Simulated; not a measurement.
Geometry (Å), basis def2-TZVPD:
```xyz
3

S     -1.55176     0.11466     0.05605
C     -0.00601    -0.19562    -0.38176
S      1.55401    -0.04130     0.08711
```

Output of a run of the program:

```
WARN dft: RAYON_NUM_THREADS=1 ignored (pool sized by the plan → 1); use --threads N
Functional definition: wB97X
integrals: 0.07 GiB planned
766 factors; their error is unknown
integrals: 0.10 GiB planned
167 factors; integrals over basis functions are off by at most 9.6e-5 eV
mean field: 0.53 GiB planned
mean field evaluation 1: about -22706.4750 eV, gradient 1.0e1 eV
mean field evaluation 2: about -22706.5871 eV, gradient 1.0e1 eV
mean field evaluation 4: about -22706.7971 eV, gradient 7.3e-1 eV
mean field evaluation 8: about -22706.8344 eV, gradient 7.2e-2 eV
mean field evaluation 16: about -22706.8344 eV, gradient 2.0e-5 eV
mean field -22706.83441960 eV, -834.4607736751 hartree, gradient 1.8e-5 eV, S^2 0.000000; 0 other end points of the search recorded, 0 dependent functions left out
reference -22706.83437624 eV, -834.4607720816 hartree; 19, 19 occupied and 110, 110 virtual orbitals, 766 factors
Total energy: -22706.83437624 eV, -834.4607720816 hartree
```

Write an input that produces this run.

This is not unique; one that fits is 
Input:
```yaml
crystal:
  periodic: [false, false, false]
  atoms:
    - {symbol: S, position_ang: [-1.55175709, 0.11465571, 0.05605209]}
    - {symbol: C, position_ang: [-0.00600553, -0.19561927, -0.38176004]}
    - {symbol: S, position_ang: [1.55400916, -0.04129848, 0.08710793]}
basis:
  gaussian:
    orbitals: def2-TZVPD
hamiltonian:
  xc: {name: wB97X}
```
